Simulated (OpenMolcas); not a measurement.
# BH3O2 (SMILES OBO), step by step

Aim: a series of 14 runs (HF/ANO-S-MB, CASSCF(2,2)/ANO-S-VDZP, PC-NEVPT2(2,2)/ANO-S-VDZP, MC-PDFT[tLSDA](2,2)/ANO-S-VDZP, MRCI(2,2)/ANO-S-VDZP, CASPT2[IPEA 0](2,2)/ANO-S-VDZP, SC-NEVPT2(1,2)/ANO-S-VDZP, MC-PDFT[ftPBE](2,2)/ANO-S-VDZP, and more) of BH3O2. 

Program for the calculation: OpenMolcas 26.06.

1 further run of the same task is left out (it didn't finish).

### 1 Starting point

BH3O2 has 6 atoms, charge 0, and is taken as a singlet. SMILES: `OBO`. The shape is that of a PBE0-D4/def2-TZVP optimisation. This is one conformer, not always the lowest.

Bond lengths: O1–B2 1.356 Å, B2–O3 1.356 Å, O1–H4 0.958 Å, B2–H5 1.204 Å, O3–H6 0.958 Å. Angles: O1–B2–O3 116.8°, O1–B2–H5 121.6°, O3–B2–H5 121.6°, B2–O1–H4 112.7°, B2–O3–H6 112.7°.

### 2 The energy at HF/ANO-S-MB (run 1)

Input file step1.inp:

```
>>> EXPORT MOLCAS_PRINT=2

&GATEWAY
  Coord
  6
  angstrom
  O       -1.176200      -0.524500      -0.251800
  B        0.049500       0.028100      -0.072900
  O        0.580600      -0.053800       1.172500
  H       -1.494700      -0.433500      -1.150600
  H        0.637800       0.565600      -0.976100
  H        1.445200       0.354100       1.232800
  Basis = ANO-S-MB
  Group = NoSym

&SEWARD

&SCF
  PrOrbitals = 1 1

&LOCALISATION
  Occupied
  Freeze
  Pipek-Mezey

&LOCALISATION
  FileOrb = $Project.LocOrb
  Virtual
  Pipek-Mezey
```

Launch:

```bash
$ export MOLCAS_MEM=1860
$ pymolcas step1.inp > step1.log
```

The program printed (excerpt; [...] marks lines left out):

```text
--- Start Module: gateway ---
[...]
--- Stop Module: gateway /rc=_RC_ALL_IS_WELL_ ---
[...]
      Basis functions           18
[...]
       Convergence after   9 Iterations
[...]
::    Total SCF energy                               -175.9588964770
[...]
      Total spin, S                                     0.0000000000
[...]
      Total electronic charge=   24.000000
      Total            charge=   -0.000000
[...]
      Dipole Moment (debye):
      Origin of the operator (angstrom)=   -0.1823   -0.1836    0.2830
                   X=  1.2351E+00               Y=  1.1283E+00               Z= -1.8967E+00           Total=  2.5290E+00
      Quadrupole Moment (debye*angstrom):
[...]
--- Start Module: localisation ---
[...]
--- Stop Module: localisation /rc=_RC_ALL_IS_WELL_ ---
--- Start Module: localisation ---
[...]
--- Stop Module: localisation /rc=_RC_ALL_IS_WELL_ ---
[...]
```

It took 2.6 s on 1 thread of Intel Xeon Platinum 8259CL at 2.50GHz (Skylake/Cascade Lake), shared host; peak memory 0.37 GiB.

### 3 The vertical excitations at CASSCF(2,2)/ANO-S-VDZP (3 states averaged) (run 2)

Input file step2.input:

```
&GATEWAY
 COORD
 6
 angstrom
 O       -1.176200      -0.524500      -0.251800
 B        0.049500       0.028100      -0.072900
 O        0.580600      -0.053800       1.172500
 H       -1.494700      -0.433500      -1.150600
 H        0.637800       0.565600      -0.976100
 H        1.445200       0.354100       1.232800
 BASIS
 ANO-S-MB
 GROUP
 NoSym

&SEWARD

&RASSCF
 FILEORB
 $CurrDir/step1.LocOrb
 ALTER
 2
 1 7 12
 1 13 16
 SPIN
 1
 NACTEL
 2 0 0
 INACTIVE
 11
 RAS2
 2
 CIROOT
 3 3 1
 ORBLISTING
 Nothing
>>> COPY $Project.RunFile RUNFIL1
>>> COPY $Project.RasOrb INPORB

&GATEWAY
 COORD
 6
 angstrom
 O       -1.176200      -0.524500      -0.251800
 B        0.049500       0.028100      -0.072900
 O        0.580600      -0.053800       1.172500
 H       -1.494700      -0.433500      -1.150600
 H        0.637800       0.565600      -0.976100
 H        1.445200       0.354100       1.232800
 BASIS
 ANO-S-VDZP
 GROUP
 NoSym

&SEWARD
>>> COPY $Project.RunFile RUNFIL2

&EXPBAS

&RASSCF
 FILEORB
 $Project.ExpOrb
 SPIN
 1
 NACTEL
 2 0 0
 INACTIVE
 11
 RAS2
 2
 CIROOT
 3 3 1
 ORBLISTING
 Nothing
```

Launch:

```bash
$ export MOLCAS_MEM=1860
$ pymolcas step2.input > step2.log
```

The program printed (excerpt; [...] marks lines left out):

```text
--- Start Module: gateway ---
[...]
      Basis functions           18
[...]
      Number of active orbitals                  2
[...]
      Spin quantum number                      0.0
[...]
      Active orbitals                            2
[...]
      Number of CSFs                             3
[...]
      Number of root(s) required                 3
[...]
      Convergence after 35 iterations
[...]
      printout of CI-coefficients larger than  0.05 for root  1
      energy=    -175.953782
      conf/sym  11     Coeff  Weight
             1  20   0.87999 0.77438
             2  ud   0.46272 0.21411
             3  02   0.10729 0.01151
[...]
      Natural orbitals and occupation numbers for root  1
      sym 1:   1.999680   0.000320
      Natural orbitals and occupation numbers for root  2
      sym 1:   0.999983   1.000017
      Natural orbitals and occupation numbers for root  3
      sym 1:   0.000320   1.999680
      ************************************************************************************************************************
      *                                                    Final results                                                     *
[...]
::    RASSCF root number  1 Total energy:   -175.95378206
::    RASSCF root number  2 Total energy:   -175.64314066
::    RASSCF root number  3 Total energy:   -175.22057047
[...]
      Basis functions           57
[...]
--- Start Module: expbas ---
[...]
      Convergence after 16 iterations
[...]
      Natural orbitals and occupation numbers for root  1
      sym 1:   1.999337   0.000663
      Natural orbitals and occupation numbers for root  2
      sym 1:   0.999978   1.000022
      Natural orbitals and occupation numbers for root  3
      sym 1:   0.000663   1.999337
      ************************************************************************************************************************
      *                                                    Final results                                                     *
[...]
::    RASSCF root number  1 Total energy:   -176.28716429
::    RASSCF root number  2 Total energy:   -175.94438260
::    RASSCF root number  3 Total energy:   -175.52018383
[...]
      Dipole Moment (debye):
      Origin of the operator (angstrom)=   -0.1823   -0.1836    0.2830
                   X=  7.8041E-01               Y=  7.1402E-01               Z= -1.1982E+00           Total=  1.5983E+00
      Quadrupole Moment (debye*angstrom):
[...]
```

It took 11 s on 1 thread of Intel Xeon Platinum 8259CL at 2.50GHz (Skylake/Cascade Lake), shared host; peak memory 0.39 GiB.

The roots found:

```tsv
excited state	energy (eV)
1	9.328
2	20.871
```

Run 3 isn't shown in full; the table further down has it.

### 4 The distorted shape: the vertical excitations at PC-NEVPT2(2,2)/ANO-S-VDZP (pt2 variant QD-PC-NEVPT2, 3 states averaged) (run 4)

Input file step4.input:

```
>>> EXPORT MOLCAS_PRINT=2

&GATEWAY
  Coord
  6
  angstrom
  O       -1.608470      -0.728436      -0.281948
  B       -0.382770      -0.175836      -0.103048
  O        0.148330      -0.257736       1.142352
  H       -1.926970      -0.637436      -1.180748
  H        0.205530       0.361664      -1.006248
  H        1.445200       0.354100       1.232800
  Basis
  ANO-S-VDZP
  Group
  NoSym

&SEWARD

&RASSCF
  FileOrb
  $CurrDir/step2.RasOrb
  Spin
  1
  Nactel
  2 0 0
  Inactive
  11
  Ras2
  2
  CIRoot
  3 3 1
  OrbListing
  Nothing

&CASPT2
  PC-NEVPT2
  Multistate
  all
```

Launch:

```bash
$ export MOLCAS_MEM=1860
$ pymolcas step4.input > step4.log
```

The program printed (excerpt; [...] marks lines left out):

```text
--- Start Module: gateway ---
[...]
--- Stop Module: gateway /rc=_RC_ALL_IS_WELL_ ---
[...]
      Basis functions           57
[...]
--- Start Module: rasscf ---
[...]
      Number of active orbitals                  2
[...]
      Spin quantum number                      0.0
[...]
      Active orbitals                            2
[...]
      Number of CSFs                             3
[...]
      Number of root(s) required                 3
[...]
      Convergence after 71 iterations
[...]
      printout of CI-coefficients larger than  0.05 for root  1
      energy=    -176.156067
      conf/sym  11     Coeff  Weight
             1  20   0.31138 0.09696
             2  ud   0.68134 0.46422
             3  02   0.66243 0.43882
[...]
      Natural orbitals and occupation numbers for root  1
      sym 1:   0.001337   1.998663
      Natural orbitals and occupation numbers for root  2
      sym 1:   1.000183   0.999817
      Natural orbitals and occupation numbers for root  3
      sym 1:   1.998663   0.001337
      ************************************************************************************************************************
      *                                                    Final results                                                     *
[...]
::    RASSCF root number  1 Total energy:   -176.15606688
::    RASSCF root number  2 Total energy:   -176.01118539
[...]
      Total electronic charge=   24.000000
      Total            charge=   -0.000000
[...]
      Dipole Moment (debye):
      Origin of the operator (angstrom)=   -0.6051   -0.3831    0.2535
                   X= -8.4946E+00               Y= -3.0433E+00               Z= -4.0964E+00           Total=  9.9096E+00
      Quadrupole Moment (debye*angstrom):
[...]
--- Stop Module: rasscf /rc=_RC_ALL_IS_WELL_ ---
[...]
--- Start Module: caspt2 ---
[...]
::    QD-PC-NEVPT2 Root  3     Total energy:   -176.06945776
[...]
::    QD-SC-NEVPT2 Root  1     Total energy:   -176.69859986
::    QD-SC-NEVPT2 Root  2     Total energy:   -176.48022228
::    QD-SC-NEVPT2 Root  3     Total energy:   -176.06942522
[...]
--- Stop Module: caspt2 /rc=_RC_ALL_IS_WELL_ ---
[...]
```

Run time: 12 s. Hardware: 1 thread of Intel Xeon Platinum 8259CL at 2.50GHz (Skylake/Cascade Lake), shared host; peak memory 0.39 GiB.

The roots found:

```tsv
excited state	energy (eV)
1	5.942
2	17.120
```

Runs 5 to 13 aren't shown in full; the table further down has their settings and results.

(Part 1 of 2 ends here.)
